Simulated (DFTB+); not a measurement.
# C5H12S (3-Methyl-1-butanethiol): DFTB2, part 2 of 2

DFTB+ 25.1. Earlier steps stand in the parts before.

**3. The distorted shape, same level**

mol.gen

```
18 C
C S H
   1  1      0.990376     -0.351325      2.025986
   2  1      0.235616      0.142485      0.793556
   3  1     -0.894804     -0.824945      0.452046
   4  1      1.210996      0.310625     -0.376864
   5  1      0.622946      1.028975     -1.581964
   6  2      0.071986      2.730935     -1.204554
   7  3      0.312506     -0.456455      2.869636
   8  3      1.444866     -1.320355      1.828666
   9  3      1.776706      0.346635      2.305366
  10  3     -0.200024      1.121585      1.020456
  11  3     -1.544574     -0.959635      1.313556
  12  3     -1.502094     -0.449905     -0.367494
  13  3     -0.492864     -1.796585      0.170576
  14  3      1.554686     -0.674315     -0.705204
  15  3      2.086246      0.867975     -0.030564
  16  3      1.351916      1.093505     -2.390534
  17  3     -0.713790      0.276080     -2.140530
  18  3      1.264446      3.181295     -0.816794
```

dftb_in.hsd

```
Geometry = GenFormat {
  <<< "mol.gen"
}

Hamiltonian = DFTB {
  SCC = Yes
  SlaterKosterFiles = Type2FileNames {
    Prefix = "slakos/"
    Separator = ""
    Suffix = ".spl"
    LowerCaseTypeName = Yes
  }
  MaxAngularMomentum {
    C = "p"
    S = "d"
    H = "s"
  }
  SCCTolerance = 1e-08
  MaxSCCIterations = 300
  Filling = Fermi {
    Temperature [Kelvin] = 300
  }
  SpinPolarisation = Colinear {
    UnpairedElectrons = 0
  }
  SpinConstants {
    ShellResolvedSpin = No
    C = -0.023
    S = -0.016
    H = -0.072
  }
}

Analysis {
  PrintForces = Yes
}

Options {
  WriteResultsTag = Yes
}

InputVersion = 25.1
```

Run with:

```sh
$ dftb+ > output.log
```

What it wrote:

```text
|  DFTB+ development version (commit: a23bfb2)

Reading input file 'dftb_in.hsd'
Parser version: 14

--------------------------------------------------------------------------------
Reading SK-files:
./slakos/cc.spl
./slakos/cs.spl
./slakos/ch.spl
./slakos/ss.spl
./slakos/sh.spl
./slakos/hh.spl
Done.

Processed input in HSD format written to 'dftb_pin.hsd'

Starting initialization...
--------------------------------------------------------------------------------
OpenMP threads:              1
Chosen random seed:          440103715
Current stacksize:           unlimited
Mode:                        Static calculation
Self consistent charges:     Yes
SCC-tolerance:                 0.100000E-07
Max. scc iterations:                    300
Shell resolved Hubbard:      No
Spin polarisation:           Yes
Nr. of up electrons:            19.000000
Nr. of down electrons:          19.000000
Periodic boundaries:         No
Electronic solver:           Relatively robust
Mixer:                       Broyden mixer
Mixing parameter:                  0.200000
Nr. of chrg. vec. in memory:            300
Max. SCC-cycles:                        300
Electronic temperature:              0.950045E-03 H      0.258520E-01 eV
Initial charges:             Set automatically (system chrg:   0.000E+00)
Included shells:             C:  s, p
                             S:  s, p, d
                             H:  s
Spin coupling constants:     C   1(s)-1(s):  -0.230000E-01
                             C   1(s)-2(p):  -0.230000E-01
                             C   2(p)-1(s):  -0.230000E-01
                             C   2(p)-2(p):  -0.230000E-01
                             S   1(s)-1(s):  -0.160000E-01
                             S   1(s)-2(p):  -0.160000E-01
                             S   1(s)-3(d):  -0.160000E-01
                             S   2(p)-1(s):  -0.160000E-01
                             S   2(p)-2(p):  -0.160000E-01
                             S   2(p)-3(d):  -0.160000E-01
                             S   3(d)-1(s):  -0.160000E-01
                             S   3(d)-2(p):  -0.160000E-01
                             S   3(d)-3(d):  -0.160000E-01
                             H   1(s)-1(s):  -0.720000E-01
Extra options:
                             Mulliken analysis
                             Force calculation
Force type                   original

--------------------------------------------------------------------------------

***  Geometry step: 0

 iSCC Total electronic   Diff electronic      SCC error
    1   -0.15640563E+02    0.00000000E+00    0.49586030E+00
    2   -0.15643433E+02   -0.15640563E+02    0.11508711E+00
    3   -0.15646266E+02   -0.28697669E-02    0.72771684E-01
    4   -0.15647946E+02   -0.28330580E-02    0.98691017E-02
    5   -0.15647991E+02   -0.16797511E-02    0.19945608E-02
    6   -0.15647993E+02   -0.45511262E-04    0.79672277E-03
    7   -0.15647993E+02   -0.11432524E-05    0.12074399E-03
    8   -0.15647993E+02   -0.14396936E-06    0.20712235E-04
    9   -0.15647993E+02   -0.19856268E-07    0.50884075E-05
   10   -0.15647993E+02   -0.27010572E-09    0.31718698E-05
   11   -0.15647993E+02   -0.49826809E-11    0.42305646E-06
   12   -0.15647993E+02   -0.24353852E-11    0.62861991E-07
   13   -0.15647993E+02   -0.47961635E-13    0.35809286E-07
   14   -0.15647993E+02   -0.10658141E-13    0.80722358E-08

Total Energy:                      -15.4723570456 H         -421.0243 eV
Extrapolated to 0K:                -15.4723570456 H         -421.0243 eV
Total Mermin free energy:          -15.4723570456 H         -421.0243 eV
Force related energy:              -15.4723570456 H         -421.0243 eV

--------------------------------------------------------------------------------
--------------------------------------------------------------------------------
SCC                                    +       0.01 ( 85.2%)       0.02 ( 89.5%)
--------------------------------------------------------------------------------
Missing                                +       0.00 ( 14.8%)       0.00 ( 10.5%)
Total                                  =       0.02 (100.0%)       0.02 (100.0%)
--------------------------------------------------------------------------------
```

detailed.out:

```text
Fermi distribution function

Calculation with static geometry

********************************************************************************
 iSCC Total electronic   Diff electronic      SCC error
   14   -0.15647993E+02   -0.10658141E-13    0.80722358E-08
********************************************************************************

 Total charge:    -0.00000000

 Atomic gross charges (e)
 Atom           Charge
    1      -0.19519770
    2       0.00495887
    3      -0.19198267
    4      -0.09950285
    5       0.00270919
    6      -0.22447231
    7       0.06134837
    8       0.05953360
    9       0.05638878
   10       0.05629026
   11       0.05906693
   12       0.06828096
   13       0.05779693
   14       0.05844979
   15       0.06110082
   16       0.06555467
   17      -0.02392827
   18       0.12360463

Nr. of electrons (up):     19.00000000
Atom populations (up)
 Atom       Population
    1       2.09759885
    2       1.99752057
    3       2.09599133
    4       2.04975143
    5       1.99864540
    6       3.11223616
    7       0.46932582
    8       0.47023320
    9       0.47180561
   10       0.47185487
   11       0.47046654
   12       0.46585952
   13       0.47110153
   14       0.47077511
   15       0.46944959
   16       0.46722266
   17       0.51196413
   18       0.43819768

l-shell populations (up)
 Atom Sh.   l       Population
    1   1   0       0.62879369
    1   2   1       1.46880516
    2   1   0       0.59756171
    2   2   1       1.39995886
    3   1   0       0.62812276
    3   2   1       1.46786858
    4   1   0       0.61548068
    4   2   1       1.43427075
    5   1   0       0.65518570
    5   2   1       1.34345971
    6   1   0       0.89820889
    6   2   1       2.19134874
    6   3   2       0.02267853
    7   1   0       0.46932582
    8   1   0       0.47023320
    9   1   0       0.47180561
   10   1   0       0.47185487
   11   1   0       0.47046654
   12   1   0       0.46585952
   13   1   0       0.47110153
   14   1   0       0.47077511
   15   1   0       0.46944959
   16   1   0       0.46722266
   17   1   0       0.51196413
   18   1   0       0.43819768

Orbital populations (up)
 Atom Sh.   l   m       Population  Label
    1   1   0   0       0.62879369  s
    1   2   1  -1       0.49171941  p_y
    1   2   1   0       0.48711872  p_z
    1   2   1   1       0.48996703  p_x
    2   1   0   0       0.59756171  s
    2   2   1  -1       0.47824285  p_y
    2   2   1   0       0.45915551  p_z
    2   2   1   1       0.46256050  p_x
    3   1   0   0       0.62812276  s
    3   2   1  -1       0.48784239  p_y
    3   2   1   0       0.49292578  p_z
    3   2   1   1       0.48710041  p_x
    4   1   0   0       0.61548068  s
    4   2   1  -1       0.48188187  p_y
    4   2   1   0       0.46941805  p_z
    4   2   1   1       0.48297082  p_x
    5   1   0   0       0.65518570  s
    5   2   1  -1       0.43226917  p_y
    5   2   1   0       0.46908270  p_z
    5   2   1   1       0.44210783  p_x
    6   1   0   0       0.89820889  s
    6   2   1  -1       0.56848871  p_y
    6   2   1   0       0.94086027  p_z
    6   2   1   1       0.68199976  p_x
    6   3   2  -2       0.00916410  d_xy
    6   3   2  -1       0.01004919  d_yz
    6   3   2   0       0.00213055  d_z2
    6   3   2   1       0.00170992  d_xz
    6   3   2   2      -0.00037524  d_x2-y2
    7   1   0   0       0.46932582  s
    8   1   0   0       0.47023320  s
    9   1   0   0       0.47180561  s
   10   1   0   0       0.47185487  s
   11   1   0   0       0.47046654  s
   12   1   0   0       0.46585952  s
   13   1   0   0       0.47110153  s
   14   1   0   0       0.47077511  s
   15   1   0   0       0.46944959  s
   16   1   0   0       0.46722266  s
   17   1   0   0       0.51196413  s
   18   1   0   0       0.43819768  s

Nr. of electrons (down):     19.00000000
Atom populations (down)
 Atom       Population
    1       2.09759885
    2       1.99752057
    3       2.09599133
    4       2.04975143
    5       1.99864540
    6       3.11223616
    7       0.46932582
    8       0.47023320
    9       0.47180561
   10       0.47185487
   11       0.47046654
   12       0.46585952
   13       0.47110153
   14       0.47077511
   15       0.46944959
   16       0.46722266
   17       0.51196413
   18       0.43819768

l-shell populations (down)
 Atom Sh.   l       Population
    1   1   0       0.62879369
    1   2   1       1.46880516
    2   1   0       0.59756171
    2   2   1       1.39995886
    3   1   0       0.62812276
    3   2   1       1.46786858
    4   1   0       0.61548068
    4   2   1       1.43427075
    5   1   0       0.65518570
    5   2   1       1.34345971
    6   1   0       0.89820889
    6   2   1       2.19134874
    6   3   2       0.02267853
    7   1   0       0.46932582
    8   1   0       0.47023320
    9   1   0       0.47180561
   10   1   0       0.47185487
   11   1   0       0.47046654
   12   1   0       0.46585952
   13   1   0       0.47110153
   14   1   0       0.47077511
   15   1   0       0.46944959
   16   1   0       0.46722266
   17   1   0       0.51196413
   18   1   0       0.43819768

Orbital populations (down)
 Atom Sh.   l   m       Population  Label
    1   1   0   0       0.62879369  s
    1   2   1  -1       0.49171941  p_y
    1   2   1   0       0.48711872  p_z
    1   2   1   1       0.48996703  p_x
    2   1   0   0       0.59756171  s
    2   2   1  -1       0.47824285  p_y
    2   2   1   0       0.45915551  p_z
    2   2   1   1       0.46256050  p_x
    3   1   0   0       0.62812276  s
    3   2   1  -1       0.48784239  p_y
    3   2   1   0       0.49292578  p_z
    3   2   1   1       0.48710041  p_x
    4   1   0   0       0.61548068  s
    4   2   1  -1       0.48188187  p_y
    4   2   1   0       0.46941805  p_z
    4   2   1   1       0.48297082  p_x
    5   1   0   0       0.65518570  s
    5   2   1  -1       0.43226917  p_y
    5   2   1   0       0.46908270  p_z
    5   2   1   1       0.44210783  p_x
    6   1   0   0       0.89820889  s
    6   2   1  -1       0.56848871  p_y
    6   2   1   0       0.94086027  p_z
    6   2   1   1       0.68199976  p_x
    6   3   2  -2       0.00916410  d_xy
    6   3   2  -1       0.01004919  d_yz
    6   3   2   0       0.00213055  d_z2
    6   3   2   1       0.00170992  d_xz
    6   3   2   2      -0.00037524  d_x2-y2
    7   1   0   0       0.46932582  s
    8   1   0   0       0.47023320  s
    9   1   0   0       0.47180561  s
   10   1   0   0       0.47185487  s
   11   1   0   0       0.47046654  s
   12   1   0   0       0.46585952  s
   13   1   0   0       0.47110153  s
   14   1   0   0       0.47077511  s
   15   1   0   0       0.46944959  s
   16   1   0   0       0.46722266  s
   17   1   0   0       0.51196413  s
   18   1   0   0       0.43819768  s

Spin  up
Fermi level:                        -0.1422955107 H           -3.8721 eV
Band energy:                        -7.5659943051 H         -205.8812 eV
TS:                                  0.0000000000 H            0.0000 eV
Band free energy (E-TS):            -7.5659943051 H         -205.8812 eV
Extrapolated E(0K):                 -7.5659943051 H         -205.8812 eV
Input / Output electrons (up):     19.0000000000     19.0000000000

Spin  down
Fermi level:                        -0.1422955107 H           -3.8721 eV
Band energy:                        -7.5659943051 H         -205.8812 eV
TS:                                  0.0000000000 H            0.0000 eV
Band free energy (E-TS):            -7.5659943051 H         -205.8812 eV
Extrapolated E(0K):                 -7.5659943051 H         -205.8812 eV
Input / Output electrons (down):     19.0000000000     19.0000000000

Energy H0:                         -15.6551623287 H         -425.9986 eV
Energy SCC:                          0.0071696163 H            0.1951 eV
Energy SPIN:                         0.0000000000 H            0.0000 eV
Total Electronic energy:           -15.6479927124 H         -425.8035 eV
Repulsive energy:                    0.1756356668 H            4.7793 eV
Total energy:                      -15.4723570456 H         -421.0243 eV
Extrapolated to 0:                 -15.4723570456 H         -421.0243 eV
Total Mermin free energy:          -15.4723570456 H         -421.0243 eV
Force related energy:              -15.4723570456 H         -421.0243 eV

Non-constrained calculation

SCC converged

Total Forces
    1     -0.006998545148      0.004479491647     -0.011178240110
    2      0.005238528196     -0.015740447265     -0.001160446282
    3      0.010356258978      0.008529090255      0.003672028620
    4     -0.024019715333     -0.000177137739     -0.007715068031
    5     -0.071207087411     -0.029178255066     -0.009273428797
    6     -0.012511737038     -0.007610727093     -0.004302394274
    7     -0.003423246543     -0.000969236534      0.005226599519
    8      0.003023111556     -0.005420567795      0.000048544052
    9      0.004772504240      0.003717865627      0.001698792177
   10     -0.004758117921      0.010429155626      0.002988351331
   11     -0.004018337071     -0.001292463738      0.004861179472
   12     -0.003179784307      0.001968063106     -0.005289187388
   13      0.001268099179     -0.005740083072     -0.001684886763
   14      0.005154901867     -0.007451863342     -0.001525216098
   15      0.007563550617      0.004477734485      0.000884308438
   16      0.002086194972     -0.007886901622     -0.012629421450
   17      0.079696179578      0.041015940199      0.031074508627
   18      0.010957241589      0.006850342321      0.004303976955

Maximal derivative component:        0.796962E-01 au

Dipole moment:    0.56094315   -0.29616928    0.20872733 au
Dipole moment:    1.42577538   -0.75278729    0.53053199 Debye
```

Run time: 0.08 s. Hardware: 1 thread of Intel Xeon 6975P-C (Granite Rapids), shared host.

**4. Outcome**

The summary covers parts 1 to 2.

Level: DFTB2.

```
                                                          quantity         value
                                         first shape: total energy  -15.54161 Eh
                                        first shape: dipole moment        1.31 D
                                          first shape: HOMO energy      -5.82 eV
                                          first shape: LUMO energy      -1.08 eV
                                        first shape: HOMO–LUMO gap       4.75 eV
                             first shape: largest force on an atom    0.856 eV/Å
                                     distorted shape: total energy  -15.47236 Eh
                                    distorted shape: dipole moment        1.70 D
                                      distorted shape: HOMO energy      -5.86 eV
                                      distorted shape: LUMO energy      -1.88 eV
                                    distorted shape: HOMO–LUMO gap       3.98 eV
                         distorted shape: largest force on an atom    4.878 eV/Å
energy change with the C5–H17 bond stretched from 1.088 to 1.633 Å      1.884 eV
```

In words: With the C5–H17 bond stretched from 1.088 to 1.633 Å the energy rises by 1.88 eV (43 kcal/mol). The first shape isn't relaxed at this level, so the change isn't measured from a minimum. The largest force (first shape) is 0.86 eV/Å: the shape isn't a stationary point for this species at this level. The dipole (first shape) comes from point charges on the atoms alone, without atomic dipoles, so it is partial. Mulliken charges (first shape) run from -0.22 on S6 to +0.12 on H18. The dipole (distorted shape) comes from point charges on the atoms alone, without atomic dipoles, so it is partial. Mulliken charges (distorted shape) run from -0.22 on S6 to +0.12 on H18.
